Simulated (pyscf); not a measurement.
Single points on ωB97X-D3(BJ)/def2-SVP structures (PySCF, gas phase).

**Question.** Estimate by transition-state theory the rate constant of [B=O]• (SMILES [B]=O) + H₂ (SMILES [H][H]) → HB=O (SMILES B=O) + H• (SMILES [H]) (doublet surface; H–H broken, B–H formed) at 298 K, with ωB97M-D3(BJ)/def2-TZVP energies (ideal gas, 1 atm, RRHO with modes under 100 cm⁻¹ raised to 100, one conformer, R ln 2 for chiral ones without a mode under 150 cm⁻¹; no tunnelling).

**Answer.** The electronic barrier is 4.1 kcal/mol and the thermal terms add +5.8, so ΔG‡ = 9.9 kcal/mol. With k_BT/h = 6.21e+12 s⁻¹ and RT = 0.592 kcal/mol, and a volume of 4.06e-20 cm³ per molecule at 1 atm, k = 1.4e-14 cm³ molecule⁻¹ s⁻¹. Wigner's tunnelling factor for 532i cm⁻¹ would be 1.28. A shift of 1 kcal/mol in the barrier changes k by a factor 5.4. One saddle was located; it need not be the lowest between these sides. The angle at the transferred H is 178°, so the saddle is almost linear. The thermal terms here treat it as a nonlinear rotor, which replaces one of its two soft bends by a rotation about the axis with a tiny moment of inertia. This makes ΔG‡ somewhat too high and k too low by a small factor; a linear-rotor treatment would be the better one.
